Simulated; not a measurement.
`OC(Cl)CF`, charge 0, multiplicity 1.

Task: Give a relaxed structure at PBE0-D4/def2-TZVP (the Gaussian-basis code of the program). (Best estimate.)

Result: Computed: 
Z-matrix (Å, degrees):
```
C
Cl 1 1.816
C 1 1.511 2 109.0
O 1 1.369 2 111.6 3 -124.8
H 1 1.090 2 105.1 3 118.2
F 3 1.379 1 109.1 2 -71.8
H 3 1.091 1 111.5 2 48.6
H 3 1.095 1 108.8 2 170.7
H 4 0.965 1 108.0 2 73.4
```
This is one stationary point; other conformers may exist.

Wall-clock time of a run on this molecule: PBE0-D4/def2-TZVP vibrational analysis, 72 s. It ran on 4 threads of Intel Xeon Platinum 8581C. Shared host; development build.
